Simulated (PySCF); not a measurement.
PySCF input:

```python
from pyscf import gto, scf, mp, cc as ccmod

mol = gto.M(
    atom='''
    C    -0.18304254    0.00476490    0.95552267
    Cl    0.02009756    1.53307264   -0.21289176
    Cl   -0.00577673   -1.53459387   -0.20255081
    H     0.85480124   -0.00272854    1.32938764
    ''',
    basis='cc-pvdz',
    charge=-1,
    spin=0,
    verbose=4,
)

mf = scf.RHF(mol)
mf.conv_tol = 1e-10
mf.max_cycle = 100
mf.kernel()
mp2 = mp.MP2(mf, frozen=11).run()
cc = ccmod.CCSD(mf, frozen=11)
cc.max_cycle = 100
cc.kernel()
et = cc.ccsd_t()
print(f'E(CCSD(T)) = {cc.e_tot + et:.9f}')
```

What final total energy does it print?

-957.86375 Eh (CCSD(T)/cc-pVDZ).
